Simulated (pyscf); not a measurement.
`[F][SiH]([F])[F]` + `[NH3]` → `[NH2][Si]([F])([F])[F]` + `[H][H]`, a four-centre exchange (singlet surface; H–Si, H–N broken, N–Si, H–H formed). PySCF, gas phase, ωB97X-D3(BJ)/def2-SVP geometries. Energies in eV from the separated reactants.

AM1 to PM7: differences of heats of formation from MOPAC. 

**Question.** Quick PM6 single points give ΔE‡ = 0.70 eV and ΔE = -1.65 eV. What does ωB97M-D3(BJ)/def2-TZVP give, and how far is the quick result from it?

**Answer.** ωB97M-D3(BJ)/def2-TZVP gives ΔE‡ = 1.57 eV and ΔE = -0.56 eV. PM6 lies 0.88 eV under it in the barrier and 1.09 eV under it in the reaction energy, so on this step it does not hold to within 0.13 eV. ωB97M-D3(BJ)/def2-TZVP has limits of its own. On the reactant side the descent ends in an adduct with a N–Si contact (not fully relaxed), 0.12 eV over the separated species and 1.45 eV under the saddle at ωB97X-D3(BJ)/def2-TZVP. What is counted as formed (N–Si) is already present as a longer contact in the reactant adduct; forming that adduct is a step of its own. The same reactants have a lower exit, to HF + H₂N–SiH(F)–F (barrier +1.09 eV at ωB97M-D3(BJ), against +1.57 eV here). One saddle was located; it need not be the lowest between these sides.
